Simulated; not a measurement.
The input, for the program:

```yaml
crystal:
  periodic: [false, false, false]
  atoms:
    - {symbol: Na, position_ang: [0.000000, 0.000000, 2.593200]}
    - {symbol: Mg, position_ang: [0.000000, 0.000000, -0.422900]}
    - {symbol: H, position_ang: [0.000000, 0.000000, -2.170300]}
basis:
  gaussian: {orbitals: cc-pVTZ}
correlation: {method: fci, electrons: outside_noble_gas}
```

```sh
$ dft run in.yaml --threads 1 --pin off --events-out ev --progress --plain --max-ram 2393MiB
```

Output:

```
912 factors; integrals over basis functions are off by at most 1.5e-7 eV
mean field evaluation 1: about -9850.7956 eV, gradient 7.5e0 eV
mean field evaluation 2: about -9850.8121 eV, gradient 7.5e0 eV
mean field evaluation 4: about -9851.3556 eV, gradient 5.3e-1 eV
mean field evaluation 8: about -9851.3589 eV, gradient 3.2e-4 eV
mean field -9851.35890124 eV, -362.0307621298 hartree, gradient 6.8e-6 eV, S^2 0.000000; 0 other end points of the search recorded, 0 dependent functions left out
10 core orbitals not correlated: weight in the atoms' cores, before any rotation towards them, 1.000 or more for the frozen orbitals, at most 0.000 for the correlated occupied ones
reference -9851.35890124 eV, -362.0307621298 hartree; 2, 2 occupied and 70, 70 virtual orbitals, 912 factors
state -9853.31316917 eV, -362.1025801515 hartree
Total energy: -9853.31316917 eV, -362.1025801515 hartree
```

Natural occupations: 1.9412 1.8608 0.0461 0.0461 0.0392 0.0224 0.0101 0.0101 0.0093 0.0066 0.0018 0.0018 0.0009 0.0004 0.0004 0.0003 0.0003 0.0003 0.0002 0.0002 0.0002 0.0002 0.0001 0.0001.

Ran on 1 thread of Arm Neoverse V2, shared host: 17 s wall, 0.38 GiB peak host memory.
